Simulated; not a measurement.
Stretching the C1–C2 bond in C3H8 (SMILES CCC) (multiplicity 1 held, fragments rigid). Energies count from the point at 1.526 Å.
Geometry at that point (charge 0, multiplicity 1):
```json
[
 {"atom": "C", "x (Å)": "1.1922", "y (Å)": "0.5035", "z (Å)": "-0.0893"},
 {"atom": "C", "x (Å)": "0.1125", "y (Å)": "-0.5740", "z (Å)": "-0.0332"},
 {"atom": "C", "x (Å)": "-1.2918", "y (Å)": "0.0046", "z (Å)": "0.1186"},
 {"atom": "H", "x (Å)": "2.1880", "y (Å)": "0.0694", "z (Å)": "-0.1978"},
 {"atom": "H", "x (Å)": "1.0287", "y (Å)": "1.1785", "z (Å)": "-0.9332"},
 {"atom": "H", "x (Å)": "1.1895", "y (Å)": "1.1087", "z (Å)": "0.8208"},
 {"atom": "H", "x (Å)": "0.3186", "y (Å)": "-1.2529", "z (Å)": "0.7998"},
 {"atom": "H", "x (Å)": "0.1590", "y (Å)": "-1.1836", "z (Å)": "-0.9405"},
 {"atom": "H", "x (Å)": "-2.0484", "y (Å)": "-0.7814", "z (Å)": "0.1567"},
 {"atom": "H", "x (Å)": "-1.3760", "y (Å)": "0.5935", "z (Å)": "1.0355"},
 {"atom": "H", "x (Å)": "-1.5368", "y (Å)": "0.6632", "z (Å)": "-0.7185"}
]
```

U- levels take the lowest unrestricted solution at each point, which mixes spins at long bonds. Active spaces are followed from a long bond inwards. Levels need not reach the same state.

Correlated levels freeze the cores.

Run with an electronic-structure code (Gaussian orbitals). Each number belongs to the level named beside it.

Energies in eV.

| R (Å) | U-MP2/cc-pVDZ | U-SCS-MP2/cc-pVDZ | FIC-NEVPT4(SD) on CASSCF(2,2)/cc-pVDZ | FIC-MRCISD+Q on CASSCF(2,2)/cc-pVDZ |
|---|---|---|---|---|
| 1.221 | 2.55 | 2.59 | 2.62 | 2.61 |
| 1.374 | 0.49 | 0.51 | 0.52 | 0.52 |
| 1.526 | 0.00 | 0.00 | 0.00 | 0.00 |
| 1.679 | 0.26 | 0.24 | 0.22 | 0.23 |
| 1.832 | 0.84 | 0.80 | 0.76 | 0.77 |
| 2.061 | 1.88 | 1.82 | 1.72 | 1.74 |
| 2.290 | 3.45 | 3.41 | 2.62 | 2.63 |
| 2.671 | 4.48 | 4.42 | 3.70 | 3.71 |
| 3.053 | 4.76 | 4.70 | 4.28 | 4.29 |
| 3.511 | 4.86 | 4.79 | 4.56 | 4.57 |
| 4.121 | 4.90 | 4.82 | 4.66 | 4.66 |
| 4.885 | 4.91 | 4.83 | 4.68 | 4.68 |

Doubts at one or more of the structures used: a spin-contaminated determinant (U-MP2/cc-pVDZ, U-SCS-MP2/cc-pVDZ).

The program is a code for electronic structure.
